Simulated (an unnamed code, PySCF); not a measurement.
Noncovalent pair: NH3 (SMILES N) (first 4 atoms) with NH3 (SMILES N); geometry from B3LYP-D3(BJ)/def2-TZVP.
(charge 0, multiplicity 1):
```json
[
 {"atom": "N", "x (Å)": "-0.2029", "y (Å)": "-0.0362", "z (Å)": "0.2507"},
 {"atom": "H", "x (Å)": "0.0198", "y (Å)": "0.1317", "z (Å)": "1.2308"},
 {"atom": "H", "x (Å)": "0.6132", "y (Å)": "-0.4550", "z (Å)": "-0.1813"},
 {"atom": "H", "x (Å)": "-0.3397", "y (Å)": "0.8660", "z (Å)": "-0.1911"},
 {"atom": "N", "x (Å)": "-0.0804", "y (Å)": "0.0749", "z (Å)": "3.4659"},
 {"atom": "H", "x (Å)": "-0.9030", "y (Å)": "-0.5153", "z (Å)": "3.4090"},
 {"atom": "H", "x (Å)": "0.6192", "y (Å)": "-0.4267", "z (Å)": "4.0009"},
 {"atom": "H", "x (Å)": "-0.3335", "y (Å)": "0.9020", "z (Å)": "3.9942"}
]
```

Counterpoise-corrected where a basis set is named; no monomer relaxation.

Correlated levels freeze the cores. CBS: X⁻³ extrapolation of the correlation energy, Hartree–Fock from the larger set. Rows in 6-31G* carry no dispersion term and start afresh at each structure (6-31G* with six Cartesian d functions). MP2/6-31G* freezes PySCF's default core.

Programs: unnamed code; PySCF for 6-31G* rows. Each number belongs to the level named beside it.

### Question
Predict the interaction energy from B2PLYP/def2-TZVPPD.

### Answer
-2.7 kcal/mol
